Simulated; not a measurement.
The input, for the program:

```yaml
crystal:
  periodic: [false, false, false]
  atoms:
    - {symbol: Al, position_ang: [-0.015433, -0.009008, 1.736140]}
    - {symbol: N, position_ang: [-0.016266, -0.025151, 0.010487]}
    - {symbol: Al, position_ang: [0.031698, 0.034159, -1.746627]}
basis:
  gaussian: {orbitals: cc-pVDZ}
magnetization: {spin_polarized: false, initial_magnetization: 1}
hamiltonian: {xc: {name: PBE0}, pseudopotentials: {relativity: scalar}}
correlation: {method: mrci, electrons: valence}
scf: {lower_state_search: off}
```

```sh
$ dft run in.yaml --threads 1 --pin off --events-out ev --progress --plain --max-ram 2393MiB
```

(1) How does this run end?

## Answers

(1) Refused. The input was made wrong on purpose (a method name that the input doesn't accept), so the run isn't a sound calculation of what was asked.
```
Error: YAML parse error: error: line 11 column 23: unknown variant `mrci`, expected one of mp2, rpa, ccsd, ccsd_t, bccd, bccd_t, ccsdt, ccsdt_q, ccsdt_q_b, ccsdtq, fci, sc_nevpt2, fic_nevpt4_sd, fic_mrcisd_q, fic_mrcisd_q_relaxed
  --> <input>:11:23
   |
 9 | magnetization: {spin_polarized: false, initial_magnetization: 1}
10 | hamiltonian: {xc: {name: PBE0}, pseudopotentials: {relativity: scalar}}
11 | correlation: {method: mrci, electrons: valence}
   |                       ^ unknown variant `mrci`, expected one of mp2, rpa, ccsd, ccsd_t, bccd, bccd_t, ccsdt, ccsdt_q, ccsdt_q_b, ccsdtq, fci, sc_nevpt2, fic_nevpt4_sd, fic_mrcisd_q, fic_mrcisd_q_relaxed
12 | scf: {lower_state_search: off}
   |
```

The CCSD(T)/cc-pVDZ run behind this (3 atoms in its input) lasted 0.03 s of wall time on one thread of Intel Xeon Platinum 8375C. The host was shared, and the program was a development build.
